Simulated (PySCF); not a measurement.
Gas-phase reaction: Al₂H₆ + 4 Cl + 2 NH → 2 AlCl₂NH₂ + 2 H₂

Method: PySCF energies plus ideal-gas RRHO corrections (1 bar). † marks an energy on the PBE0/def2-TZVP geometry and frequencies; other levels use their own. MP2 and CCSD(T) freeze the core. 6-31G* has spherical d functions here. Open shells (unrestricted): Cl (multiplicity 2, electronic degeneracy 6), NH (multiplicity 3); the rest are closed-shell singlets. Spin-orbit splitting is ignored; it lowers the true energy and changes the entropy of Cl. B3LYP is the form with VWN-RPA correlation. Al₂H₆, AlCl₂NH₂: computed as isolated molecules; such fragments, hydroxides, amides, oligomers or adducts are transient or little studied in the gas. MP2 isn't extrapolated to the basis-set limit; its ΔH°(298 K) is -2212.5 kJ in def2-SVP and -2372.7 kJ in def2-TZVPP. CCSD(T) isn't extrapolated to the basis-set limit; its ΔH°(298 K) is -2083.3 kJ in def2-SVP and -2215.6 kJ in def2-TZVPP. The harmonic model lacks anharmonicity and excited electronic states, which grow with temperature; levels with a mode under 35 cm⁻¹ are left out.

ΔH° and ΔS° at 298 K: B3LYP/6-31G* -2135 kJ, -403 J/K; BLYP/def2-TZVP† -2202 kJ, -404 J/K; CCSD(T)/def2-SVP† -2083 kJ, -404 J/K; HF/6-31G* -1560 kJ, -408 J/K; HF/def2-TZVP† -1641 kJ, -404 J/K; MP2/def2-TZVPP† -2373 kJ, -404 J/K.

Q: With the heat capacities included, give log10 K (1 bar) at 600, 800, 1200, 1600, 1800 K from B3LYP/6-31G*, BLYP/def2-TZVP†, CCSD(T)/def2-SVP†, HF/6-31G*, HF/def2-TZVP†, MP2/def2-TZVPP†.

A: 
```json
[
 {"T (K)": "600", "B3LYP/6-31G*": "164.8", "BLYP/def2-TZVP†": "170.6", "CCSD(T)/def2-SVP†": "160.3", "HF/6-31G*": "114.5", "HF/def2-TZVP†": "121.8", "MP2/def2-TZVPP†": "185.5"},
 {"T (K)": "800", "B3LYP/6-31G*": "118.4", "BLYP/def2-TZVP†": "122.7", "CCSD(T)/def2-SVP†": "115.0", "HF/6-31G*": "80.6", "HF/def2-TZVP†": "86.1", "MP2/def2-TZVPP†": "133.9"},
 {"T (K)": "1200", "B3LYP/6-31G*": "71.9", "BLYP/def2-TZVP†": "74.8", "CCSD(T)/def2-SVP†": "69.6", "HF/6-31G*": "46.6", "HF/def2-TZVP†": "50.3", "MP2/def2-TZVPP†": "82.2"},
 {"T (K)": "1600", "B3LYP/6-31G*": "48.6", "BLYP/def2-TZVP†": "50.7", "CCSD(T)/def2-SVP†": "46.9", "HF/6-31G*": "29.6", "HF/def2-TZVP†": "32.4", "MP2/def2-TZVPP†": "56.3"},
 {"T (K)": "1800", "B3LYP/6-31G*": "40.8", "BLYP/def2-TZVP†": "42.7", "CCSD(T)/def2-SVP†": "39.3", "HF/6-31G*": "23.9", "HF/def2-TZVP†": "26.4", "MP2/def2-TZVPP†": "47.7"}
]
```
